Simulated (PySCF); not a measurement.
# C4H9OP: NMR shifts and electronic excitations

Aim: predict the NMR shifts and electronic excitations of C4H9OP (`C=CP(C)(C)=O`).

The runs use PySCF 2.14.0, with density-fitted response routines of our own; the level of theory stands in each step. All values are computed, except where a source is named. Atoms are numbered from 0 throughout.

## Step 1: The molecule as given

15 atoms, charge 0, multiplicity 1; geometry from: GFN2-xTB, normal-mode sample at 1000 K. It lies 6.89 eV above the xTB minimum.

Bonds of the start (Å): C0–C1 1.33, C1–P2 1.76, P2–C3 1.98, P2–C4 1.81, P2–O5 1.46, C0–H6 1.09, C0–H7 1.16, C1–H8 1.16, C3–H9 1.12, C3–H10 1.07, C3–H11 1.13.

Some bonds of this displaced geometry are stretched far past the usual lengths or broken, so the values below are those of the distortion, not of the molecule at rest.

## Step 2: Shielding tensors: PBE0/pcSseg-1

What the job is given:

```
{"job": {"kind": "nmr", "xc": "PBE0", "basis": "pcSseg-1"}, "charge": 0, "multiplicity": 1}
C      2.464265    -0.147125    -0.140338
C      1.262427    -0.273978     0.417552
P     -0.186922     0.136909    -0.485779
C     -1.177709     1.518386     0.534502
C     -1.369688    -1.223554    -0.316925
O      0.270381     0.409877    -1.844563
H      2.980235    -0.052279    -1.094696
H      3.259994    -0.588630     0.584367
H      1.123585    -0.570217     1.535231
H     -1.649467     1.099017     1.465124
H     -1.907293     1.642307    -0.241395
H     -0.640869     2.479431     0.777018
H     -2.663148    -0.869004     0.632507
H     -1.688352    -1.159389    -1.972808
H     -0.634555    -2.484217     0.227415
```

With the program's defaults for keys left out, this is: GIAO PBE0/pcSseg-1 NMR shielding, non-relativistic, gas phase.

Run with:

```sh
> OMP_NUM_THREADS=1 python probes_run.py task.json out
```

The driver reads the jobs from task.json and runs them one after another.

Standard output:

```text
coarse grid: 12640 points
cycle   1  E = -573.4703321655  dE =  4.290e-01  |g| = 9.377e-01  |ddm| = 3.347e+00
cycle   2  E = -571.4654917380  dE =  2.005e+00  |g| = 2.895e+00  |ddm| = 4.351e+00
cycle   3  E = -573.6277192536  dE = -2.162e+00  |g| = 2.976e-01  |ddm| = 3.946e+00
cycle   4  E = -573.6404029046  dE = -1.268e-02  |g| = 2.169e-01  |ddm| = 4.913e-01
cycle   5  E = -573.6517134823  dE = -1.131e-02  |g| = 7.531e-02  |ddm| = 1.962e-01
cycle   6  E = -573.6533535458  dE = -1.640e-03  |g| = 2.041e-02  |ddm| = 8.408e-02
cycle   7  E = -573.6534652094  dE = -1.117e-04  |g| = 5.902e-03  |ddm| = 2.496e-02
cycle   8  E = -573.6534734851  dE = -8.276e-06  |g| = 1.365e-03  |ddm| = 6.181e-03
final grid: 116320 points
cycle   9  E = -573.7013198470  dE =  1.948e-06  |g| = 1.252e-02  |ddm| = 2.150e-02
cycle  10  E = -573.7012132008  dE =  1.066e-04  |g| = 2.479e-02  |ddm| = 3.181e-02
cycle  11  E = -573.7013548716  dE = -1.417e-04  |g| = 2.805e-03  |ddm| = 2.272e-02
cycle  12  E = -573.7013567895  dE = -1.918e-06  |g| = 2.438e-04  |ddm| = 2.569e-03
cycle  13  E = -573.7013567970  dE = -7.502e-09  |g| = 1.758e-04  |ddm| = 3.467e-04
cycle  14  E = -573.7013568048  dE = -7.792e-09  |g| = 2.499e-05  |ddm| = 1.507e-04
cycle  15  E = -573.7013568050  dE = -1.903e-10  |g| = 8.899e-06  |ddm| = 3.639e-05
converged SCF energy = -573.7013568050

GIAO shielding tensors (ppm)
atom      isotropic    diamagn.    paramagn.     s11        s22        s33       span
  0 C       40.953     248.184    -207.231    -69.359     14.469    177.748    247.107
  1 C       39.148     266.574    -227.427    -72.597     59.146    130.894    203.491
  2 P      319.665     966.084    -646.419    207.221    263.826    487.949    280.728
  3 C      148.408     255.689    -107.281    112.889    154.755    177.580     64.691
  4 C       24.137     257.683    -233.546    -13.814     25.502     60.723     74.538
  5 O      179.164     396.936    -217.772     79.517    165.470    292.504    212.987
  6 H       23.463      29.510      -6.047     19.731     23.594     27.063      7.332
  7 H       24.822      26.188      -1.366     22.220     22.646     29.600      7.381
  8 H       23.992      31.409      -7.417     22.162     22.764     27.052      4.890
  9 H       29.494      31.405      -1.912     25.796     28.571     34.113      8.317
 10 H       30.114      31.219      -1.105     27.745     29.291     33.306      5.561
 11 H       28.987      29.471      -0.484     25.423     26.523     35.015      9.592
 12 H       20.561      21.901      -1.340     18.214     20.134     23.337      5.123
 13 H       19.537      20.335      -0.799     17.224     18.901     22.485      5.261
 14 H       20.717      22.319      -1.602     18.958     20.001     23.192      4.234
```

Run time: 48 s. Hardware: 1 thread, shared host.

Shifts follow as δ = σ(reference) − σ, with reference shieldings (ppm) from runs at the same level and on the same kind of geometry: 1H TMS 31.72, 13C TMS 186.9, 17O H2O 336.1, 31P H3PO4 318.4. The references are single molecules in the gas phase, so shifts against H2O, NH3 or PH3 are not on the usual liquid scales. Each atom is listed at this fixed geometry, with no averaging over motion; a spectrum would average atoms that exchange fast.

```
atoms  σ (ppm)  δ (ppm)
   C4     24.1    162.8
   C1     39.1    147.8
   C0     41.0    146.0
   C3    148.4     38.5
  H13    19.54    12.18
  H12    20.56    11.16
  H14    20.72    11.00
   H6    23.46     8.25
   H8    23.99     7.72
   H7    24.82     6.89
  H11    28.99     2.73
   H9    29.49     2.22
  H10    30.11     1.60
   P2    319.7     -1.3
   O5    179.2    156.9
```

Charges from the same density, by scheme (e):

```
atoms  Mulliken    IAO  Hirshfeld  ESP fit
   C0     -0.15  -0.24      -0.06    -0.31
   C1     -0.44  -0.41      -0.10    -0.32
   P2      0.97   1.51       0.38     1.24
   C3     -0.52  -0.65      -0.16    -0.89
   C4     -0.64  -0.51      -0.12    -0.83
   O5     -0.58  -0.91      -0.39    -0.68
```

Mayer bond orders: C0–C1 1.96, C1–P2 0.87, P2–C3 0.91, P2–C4 0.78, P2–O5 1.85.

## Step 3: Ultraviolet spectrum: B3LYP/def2-SVPD

Settings changed since step 2:

```diff
@@ -1,2 +1,2 @@
-{"job": {"kind": "nmr", "xc": "PBE0", "basis": "pcSseg-1"}, "charge": 0, "multiplicity": 1}
+{"job": {"kind": "uv", "xc": "B3LYP", "basis": "def2-SVPD", "nstates": 5, "ntriplets": 2}, "charge": 0, "multiplicity": 1}
 C      2.464265    -0.147125    -0.140338
```

Level: TDDFT B3LYP/def2-SVPD, vertical, gas phase, core orbitals frozen in the response.

Standard output:

```text
coarse grid: 12640 points
cycle   1  E = -573.6225900424  dE =  4.077e-01  |g| = 9.632e-01  |ddm| = 5.760e+00
cycle   2  E = -570.1845813828  dE =  3.438e+00  |g| = 3.502e+00  |ddm| = 4.640e+00
cycle   3  E = -573.7833728488  dE = -3.599e+00  |g| = 3.838e-01  |ddm| = 4.445e+00
cycle   4  E = -573.8034907504  dE = -2.012e-02  |g| = 2.779e-01  |ddm| = 9.677e-01
cycle   5  E = -573.8225847535  dE = -1.909e-02  |g| = 1.031e-01  |ddm| = 3.627e-01
cycle   6  E = -573.8258610843  dE = -3.276e-03  |g| = 2.377e-02  |ddm| = 1.460e-01
cycle   7  E = -573.8260093789  dE = -1.483e-04  |g| = 9.252e-03  |ddm| = 4.602e-02
cycle   8  E = -573.8260300829  dE = -2.070e-05  |g| = 2.454e-03  |ddm| = 1.298e-02
cycle   9  E = -573.8260312846  dE = -1.202e-06  |g| = 1.175e-03  |ddm| = 4.217e-03
final grid: 116320 points
cycle  10  E = -573.9130193112  dE = -2.364e-05  |g| = 4.600e-03  |ddm| = 1.059e-01
cycle  11  E = -573.9130050836  dE =  1.423e-05  |g| = 8.653e-03  |ddm| = 1.539e-02
cycle  12  E = -573.9130245984  dE = -1.951e-05  |g| = 1.333e-03  |ddm| = 9.178e-03
cycle  13  E = -573.9130250457  dE = -4.473e-07  |g| = 2.653e-04  |ddm| = 1.766e-03
cycle  14  E = -573.9130250589  dE = -1.319e-08  |g| = 1.518e-04  |ddm| = 5.296e-04
cycle  15  E = -573.9130250649  dE = -6.061e-09  |g| = 2.204e-05  |ddm| = 2.303e-04
cycle  16  E = -573.9130250651  dE = -1.367e-10  |g| = 7.321e-06  |ddm| = 5.288e-05
converged SCF energy = -573.9130250651

Static polarisability (au): isotropic 97.827, principal 86.362 89.321 117.799

Singlet excitations
state   eV       nm        f      main configurations
  1   4.4334    279.7   0.00213   H->L 0.96
  2   4.6975    263.9   0.02927   H-1->L 0.93
  3   5.1231    242.0   0.03281   H-2->L 0.93
  4   5.3387    232.2   0.00247   H->L+1 0.88
  5   5.4261    228.5   0.00154   H-1->L+1 0.66, H->L+2 0.19

Triplet excitations (Tamm-Dancoff, eV): 3.8570 4.0804
```

It took 63 s on 1 thread, shared host.

The orbitals next to the gap, with their largest atomic shares:

```
orbital     eV                        atoms
 HOMO−3  -8.78   C4 28 %, H13 17 %, C0 11 %
 HOMO−2  -7.99     C1 32 %, C0 30 %, C4 9 %
 HOMO−1  -7.69    O5 61 %, C4 11 %, P2 11 %
   HOMO  -7.49    O5 49 %, C3 14 %, P2 13 %
   LUMO  -2.16  C4 30 %, H12 20 %, H13 18 %
 LUMO+1  -1.18  C4 35 %, H13 15 %, H12 14 %
 LUMO+2  -0.96    C0 25 %, C1 23 %, C4 12 %
```

With each of the 5 states as a Gaussian band of 0.4 eV half-width at 1/e, the curve within the window shown has maxima at 251 nm (ε 2,000) L/(mol cm). Beyond the last state computed it falls off for lack of states. The curve at chosen wavelengths:

```tsv
nm	ε (L/mol/cm)
217	213
221	395
225	648
230	1031
234	1341
238	1610
242	1806
247	1941
251	1967
255	1936
259	1855
264	1695
268	1528
272	1336
276	1131
281	879
285	693
289	531
293	396
298	264
302	186
306	129
310	88
315	53
319	35
323	22
```

Ground-state properties from the same run:

```
           property  computed
  dipole moment (D)      3.41
polarisability (Å³)     14.50
 HOMO–LUMO gap (eV)      5.33
      −ε(HOMO) (eV)      7.49
```

## Step 4: Summary of results

| quantity | value |
| --- | --- |
| 13C shifts against TMS (PBE0/pcSseg-1) | 162.8, 147.8, 146.0, 38.5 ppm |
| 1H shifts against TMS (PBE0/pcSseg-1) | 12.18, 11.16, 11.00, 8.25, 7.72, 6.89, 2.73, 2.22, 1.60 ppm |
| 31P shifts against H3PO4 (PBE0/pcSseg-1) | -1.3 ppm |
| 17O shifts against H2O (PBE0/pcSseg-1) | 156.9 ppm |
| lowest singlet (B3LYP/def2-SVPD) | 4.43 eV (280 nm), f = 0.002 |
| brightest single state of those computed | state 3, 5.12 eV, f = 0.033 |
| lowest triplet | 3.86 eV |

Shifts at one fixed geometry are not the observed spectrum, which averages over the motion. At PBE0/pcSseg-1: The widest tensor belongs to P2: span 281 ppm, with a paramagnetic part of -646 ppm. The first singlet state (HOMO→LUMO 0.96) lies at 4.43 eV and is weak; of the 5 states computed, the strongest absorption comes from state 3 at 5.12 eV. The lowest triplet lies 0.58 eV below the lowest singlet (triplets in Tamm-Dancoff, singlets in full TDDFT).
